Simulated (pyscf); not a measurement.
A first-order saddle from PySCF, ωB97X-D3(BJ)/def2-SVP:

```xyz
11

Si    -0.8312     0.1755     0.5387
I      0.8380     0.1387     3.1426
N      0.6148     0.7699    -0.0864
N     -2.0413     0.5168    -0.6212
H     -1.1792    -1.1132     1.1415
H      0.6812     1.0910    -1.0459
H      1.4684     0.8075     0.4599
H     -2.9320     0.0323    -0.6119
H     -2.0614     1.3474    -1.2027
H     -1.5516     1.3286     1.7089
H     -0.9023     1.0965     2.2123
```

Surface: singlet, charge 0. Lowest wavenumbers (cm⁻¹): 461i, 164, 177, 211, 281.

Question: Name the species on either side of this saddle.

Answer: H₂N–SiH(NH₂)–I (SMILES N[SiH](N)I) + H₂ (SMILES [H][H]) ⇌ H₂N–SiH₂–NH₂ (SMILES N[SiH2]N) + HI (SMILES I), a four-centre exchange read from left to right: I–Si, H–H broken and H–Si, H–I formed. At ωB97M-D3(BJ)/def2-TZVP it lies +166.9 kJ/mol from the left side and +88.2 kJ/mol from the right (each side as separated species at their lowest minima found). One saddle was located; it need not be the lowest between these sides. Elements past Kr carry the def2 core potentials, without spin-orbit coupling.
